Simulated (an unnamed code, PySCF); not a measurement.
Molecule: C6H13N, net charge 0, singlet state. 
Geometry from a B3LYP-D3(BJ)/def2-TZVP (unnamed code) optimisation:
SMILES: NC1CCCCC1
```xyz
20

C     -1.8937     0.1557     0.0009
C     -1.2277    -1.2159     0.1234
C      0.1906    -1.0968     0.6822
C      1.0496    -0.1478    -0.1516
C      0.3808     1.2213    -0.2608
C     -1.0364     1.1162    -0.8253
N      2.3675    -0.0029     0.4704
H     -2.0382     0.5751     1.0027
H     -2.8870     0.0563    -0.4439
H     -1.8258    -1.8732     0.7590
H     -1.1913    -1.6875    -0.8651
H      0.6653    -2.0821     0.7260
H      0.1600    -0.7146     1.7075
H      1.1142    -0.5674    -1.1701
H      0.3554     1.6673     0.7386
H      0.9905     1.8811    -0.8861
H     -0.9907     0.7581    -1.8598
H     -1.4994     2.1052    -0.8593
H      2.9592     0.6063    -0.0837
H      2.8356    -0.9005     0.5292
```
Charge 0, spin multiplicity 1.


Property: enthalpy of formation at 298 K (from the atomisation energy, B3LYP-D3(BJ)/def2-TZVP harmonic zero-point and thermal terms from PySCF, and the atoms' enthalpies of formation in the G2/97 table; no spin-orbit terms, and no core term in the frozen-core levels), in kcal/mol. Cores are frozen in the correlated levels unless marked. UHF or UKS for open shells. No spin-orbit coupling. No relativistic terms. The coupled-cluster limit lacks core correlation, which all-electron functionals hold. Basis-set limits of correlation are two-point, X^-3; Hartree-Fock from the larger set. The bracket is a focal-point correction in the basis named.

Measured: -24.9 kcal/mol (CRC Handbook, as tabulated in the package chemicals); it holds spin-orbit and relativistic effects, and any other conformers, which these rows lack, and core correlation, which the frozen-core levels lack. This is an older compilation, not checked against later work.

```csv
level,program,enthalpy of formation at 298 K (kcal/mol),error against measurement
HF/6-31G*,unnamed code,478.2,503.1
PBE-D3(BJ)/def2-TZVPD,unnamed code + dftd3,-63.7,-38.8
PBE-D4/def2-TZVPD,unnamed code + dftd4,-63.0,-38.1
revPBE-D4/def2-TZVPD,unnamed code + dftd4,-21.3,3.6
B3LYP-D4/def2-TZVPD,unnamed code + dftd4,-22.3,2.6
PBE0/STO-3G,unnamed code,-385.3,-360.4
PBE0-D4/def2-TZVP,unnamed code + dftd4,-38.1,-13.2
BHLYP/def2-TZVPD,unnamed code,35.1,60.0
CAM-B3LYP-D4/def2-TZVPD,unnamed code + dftd4,-31.4,-6.5
CAM-B3LYP/def2-TZVPD,unnamed code,-22.3,2.6
B2PLYP-D3(BJ)/def2-TZVPD,unnamed code + dftd3,-4.7,20.2
MP2/cc-pVDZ,unnamed code,91.8,116.7
MP2/aug-cc-pVTZ,unnamed code,-8.9,16.0
RI-MP2/cc-pVQZ,unnamed code,-26.2,-1.3
SCS-MP2/6-31G*,unnamed code,138.0,162.9
SCS-MP2/aug-cc-pVDZ,unnamed code,82.5,107.4
SCS-MP2/cc-pVDZ,unnamed code,102.8,127.7
CCSD/6-31G*,unnamed code,157.9,182.8
CCSD(T)/6-31G,unnamed code,236.5,261.4
CCSD(T)/6-31G*,unnamed code,142.2,167.1
"RI-MP2/CBS(aug-cc-pVTZ,aug-cc-pVQZ)+[CCSD(T)-MP2]/aug-cc-pVTZ",unnamed code,-22.3,2.6
```

Nearest to the measured value here: RI-MP2/cc-pVQZ; farthest: HF/6-31G*.
